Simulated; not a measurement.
A nudged elastic band was laid between two geometries of H2 + H6OSi2 (11 atoms, charge 0, multiplicity 1).

Level of theory: RKS PBE-D4/6-31G*.

* movable images: 9
* climbing image: yes
* spring: 5.0 eV/Å²
* optimiser: quadratic models (default)
* start path: through a guess of the saddle point
* force threshold: 0.03 eV/Å
* iteration limit: 60
* end points: relaxed

First end point:

```xyz
11
Properties=species:S:1:pos:R:3
Si -0.341 0.403 -0.021
O -0.280 -0.154 1.554
Si -1.372 -0.355 2.802
H -2.382 -1.416 2.469
H -0.604 -0.764 4.019
H -2.104 0.927 3.081
H 1.062 0.472 -0.535
H -0.963 1.771 -0.078
H -1.147 -0.521 -0.889
H 1.916 -2.711 1.473
H 1.454 -2.121 1.538
```

Last end point:

```xyz
11
Properties=species:S:1:pos:R:3
Si 0.312 -0.058 -0.558
O 0.088 -0.277 2.539
Si -1.436 -0.649 3.156
H -2.107 -1.774 2.413
H -1.374 -1.039 4.609
H -2.236 0.604 3.008
H 0.466 -0.011 -2.052
H 0.752 1.251 0.014
H -1.128 -0.325 -0.245
H 1.169 -1.177 -0.044
H 0.730 -1.013 2.573
```

(1) Which bonds break or form, and what moves?

(2) What energy profile does the band end with?

(3) What is the geometry of the highest image?

Answers

(1) Bonds broken: Si1–O2, H10–H11. Bonds formed: Si1–H10, O2–H11. H2 + H6OSi2 becomes H4OSi + H4Si.

(2) The run converged. The highest image is number 5 of 0 to 10, 204.8 kJ/mol above the first end and 138.2 kJ/mol above the last; the last end lies 66.6 kJ/mol above the first. Neighbouring images differ by up to 1.3 eV, so the band resolves the path poorly. A vibrational analysis at the climbing image gives one clearly imaginary mode, 1188i cm⁻¹: a first-order saddle point. The orbitals stay closed-shell, which can raise the energy where a bond breaks towards radicals; this wasn't checked here.

```json
{"image": "0", "path coordinate (Å)": "0.00", "energy (kJ/mol)": "0.0", "Si1–O2 (Å)": "1.67", "H10–H11 (Å)": "0.75", "Si1–H10 (Å)": "4.13"}
{"image": "1", "path coordinate (Å)": "0.69", "energy (kJ/mol)": "0.3", "Si1–O2 (Å)": "1.67", "H10–H11 (Å)": "0.75", "Si1–H10 (Å)": "3.83"}
{"image": "2", "path coordinate (Å)": "1.39", "energy (kJ/mol)": "1.5", "Si1–O2 (Å)": "1.67", "H10–H11 (Å)": "0.75", "Si1–H10 (Å)": "3.43"}
{"image": "3", "path coordinate (Å)": "2.08", "energy (kJ/mol)": "12.1", "Si1–O2 (Å)": "1.67", "H10–H11 (Å)": "0.75", "Si1–H10 (Å)": "2.80"}
{"image": "4", "path coordinate (Å)": "2.77", "energy (kJ/mol)": "75.3", "Si1–O2 (Å)": "1.72", "H10–H11 (Å)": "0.78", "Si1–H10 (Å)": "2.19"}
{"image": "5", "path coordinate (Å)": "3.47", "energy (kJ/mol)": "204.8", "Si1–O2 (Å)": "1.91", "H10–H11 (Å)": "1.18", "Si1–H10 (Å)": "1.75"}
{"image": "6", "path coordinate (Å)": "4.83", "energy (kJ/mol)": "93.8", "Si1–O2 (Å)": "2.84", "H10–H11 (Å)": "1.79", "Si1–H10 (Å)": "1.51"}
{"image": "7", "path coordinate (Å)": "6.19", "energy (kJ/mol)": "72.0", "Si1–O2 (Å)": "3.75", "H10–H11 (Å)": "2.51", "Si1–H10 (Å)": "1.50"}
{"image": "8", "path coordinate (Å)": "7.56", "energy (kJ/mol)": "72.2", "Si1–O2 (Å)": "3.57", "H10–H11 (Å)": "2.64", "Si1–H10 (Å)": "1.50"}
{"image": "9", "path coordinate (Å)": "8.92", "energy (kJ/mol)": "66.9", "Si1–O2 (Å)": "3.11", "H10–H11 (Å)": "2.77", "Si1–H10 (Å)": "1.50"}
{"image": "10", "path coordinate (Å)": "10.28", "energy (kJ/mol)": "66.6", "Si1–O2 (Å)": "3.11", "H10–H11 (Å)": "2.66", "Si1–H10 (Å)": "1.50"}
```

(3) 
```xyz
11
Properties=species:S:1:pos:R:3
Si 0.101 -0.176 -0.024
O -0.070 -0.473 1.856
Si -1.349 -0.379 3.005
H -2.541 -1.146 2.523
H -0.819 -0.984 4.264
H -1.701 1.057 3.213
H 1.271 0.577 -0.587
H -0.956 0.908 0.125
H -0.536 -1.120 -1.002
H 1.170 -1.460 0.494
H 0.668 -1.273 1.547
```

Time of the run: 8.4 min on 1 thread of Intel(R) Xeon(R) Platinum 8488C (Sapphire Rapids), with other jobs on the host, peak memory 0.13 GiB.
